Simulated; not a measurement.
Input file:

```yaml
crystal:
  periodic: [false, false, false]
  atoms:
    - {symbol: W, position_ang: [0.000000, -0.139384, 0.000000]}
    - {symbol: O, position_ang: [0.000000, 0.800789, -1.419934]}
    - {symbol: O, position_ang: [0.000000, 0.800789, 1.419934]}
basis:
  gaussian: {orbitals: def2-SVP}
total_charge: 1
magnetization: {spin_polarized: true, initial_magnetization: 3}
correlation: {method: ccsd_t, electrons: outside_noble_gas}
```

```sh
$ dft run in.yaml --threads 1 --pin off --events-out ev --progress --plain --max-ram 4096MiB --backend cpu
```

Log:

```
569 factors; integrals over basis functions are off by at most 7.4e-4 eV
mean field evaluation 1: about -5855.5716 eV, gradient 5.0e1 eV
mean field evaluation 2: about -5855.7273 eV, gradient 5.0e1 eV
mean field evaluation 4: about -5866.5123 eV, gradient 4.4e0 eV
mean field evaluation 8: about -5867.0868 eV, gradient 5.8e-1 eV
mean field evaluation 16: about -5867.1439 eV, gradient 3.6e-4 eV
mean field evaluation 32: about -5867.1113 eV, gradient 8.8e-1 eV
mean field evaluation 64: about -5867.1432 eV, gradient 9.2e-2 eV
mean field evaluation 96: about -5866.5964 eV, gradient 7.4e-1 eV
mean field evaluation 128: about -5857.4251 eV, gradient 3.3e1 eV
mean field evaluation 160: about -5854.3498 eV, gradient 3.3e1 eV
...
cycle   2  -13.37519429 eV  change   -3.8e-3 eV  update   4.3e-3
cycle   3  -13.38179220 eV  change   -6.6e-3 eV  update   3.2e-3
cycle   4  -13.38433789 eV  change   -2.5e-3 eV  update   1.4e-3
cycle   5  -13.38766932 eV  change   -3.3e-3 eV  update   9.1e-4
cycle   6  -13.38819492 eV  change   -5.3e-4 eV  update   5.6e-4
cycle   7  -13.38875587 eV  change   -5.6e-4 eV  update   3.2e-4
cycle   8  -13.38789293 eV  change    8.6e-4 eV  update   1.7e-4
cycle   9  -13.38756263 eV  change    3.3e-4 eV  update   7.0e-5
cycle  10  -13.38748097 eV  change    8.2e-5 eV  update   3.2e-5
cycle  11  -13.38748705 eV  change   -6.1e-6 eV  update   1.7e-5
perturbative correction -0.67547088 eV, -0.0248230969 hartree
Total energy: -5881.20689741 eV, -216.1303670547 hartree
```

Ran on 1 thread of AMD EPYC 7R13, shared host: 16 s wall, 0.24 GiB peak host memory.
